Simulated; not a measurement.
# SiH3+ (singlet): inputs that go wrong at scale of all distances = 1.757

2 inputs are run for SiH3+ (singlet) as typed; the log has to tell whether the result can be used and what must change.

Program: an electronic-structure code, Gaussian basis. Level of theory: the settings change from run to run. These are calculated values, not measurements.

8 further runs of the same task are left out: 2 for a known fault of the program, 6 that didn't finish.

## 1. What is computed

The geometry derives from a PBE0/def2-TZVP stationary point (not a proven minimum). All distances are scaled together.

4 atoms, charge 1, spin multiplicity 1.

Atoms are counted from 1 here; the program's logs count them from 0.

No contacts short enough for the rule that draws bonds.

## 2. Input 1

File in.yaml:

```yaml
crystal:
  periodic: [false, false, false]
  atoms:
    - {symbol: Si, position_ang: [0.000000, 0.000000, 0.000000]}
    - {symbol: H, position_ang: [2.586204, 0.024997, -0.000169]}
    - {symbol: H, position_ang: [-1.314750, 2.227214, -0.005104]}
    - {symbol: H, position_ang: [-1.271453, -2.252211, 0.005273]}
basis:
  gaussian: {orbitals: cc-pVDZ, point_charges: [{charge: -0.50, position_ang: [5.556, 0.007, -0.745]}]}
total_charge: 1
magnetization: {spin_polarized: false}
hamiltonian: {xc: {name: B3LYP}}
correlation: {method: sc_nevpt2, electrons: outside_noble_gas}
accuracy: high
scf: {lower_state_search: off}
```

Started as:

```
> dft run in.yaml --threads 1 --pin off --events-out ev --progress --plain --max-ram 2393MiB
```

Log:

```text
Error: this correlation method needs an active space: name one as the reference
```

Run time: 0.03 s. Hardware: 1 thread of Arm Neoverse V2, shared host.

What is wrong: The run was refused. This method needs an active space and has none. To mend it, add an active_space block.

## 3. Input 2

File in.yaml:

```yaml
crystal:
  periodic: [false, false, false]
  atoms:
    - {symbol: Si, position_ang: [0.000000, 0.000000, 0.000000]}
    - {symbol: H, position_ang: [2.586204, 0.024997, -0.000169]}
    - {symbol: H, position_ang: [-1.314750, 2.227214, -0.005104]}
    - {symbol: H, position_ang: [-1.271453, -2.252211, 0.005273]}
basis:
  gaussian: {orbitals: cc-pVDZ, point_charges: [{charge: -0.50, position_ang: [6.474, 0.690, -0.871]}]}
total_charge: 1
correlation: {method: sc_nevpt2, electrons: outside_noble_gas, active_space: {window: {electrons: 2, orbitals: 2}, states: [{multiplicity: 1, weights: [-1, 1]}]}}
accuracy: high
scf: {omitted_lower_state_checks: [cluster_reference]}
```

The command is unchanged.

Log:

```text
Error: set 0 asks for 2 states and needs as many positive weights; it has [-1.0, 1.0]
```

Run time: 0.03 s. Hardware: 1 thread of Arm Neoverse V2, shared host.

What is wrong: The run was refused. The list of states asked for (weights, spin or count) can't be met. To mend it, mend what the message names.

## 4. Summary

```tsv
input	level	ended	cause	time
1	'sc_nevpt2'/cc-pVDZ	refused	this method needs an active space and has none	0.03 s
2	NEVPT2(2,2)/cc-pVDZ	refused	the list of states asked for (weights, spin or count) can't be met	0.03 s
```

2 refused.
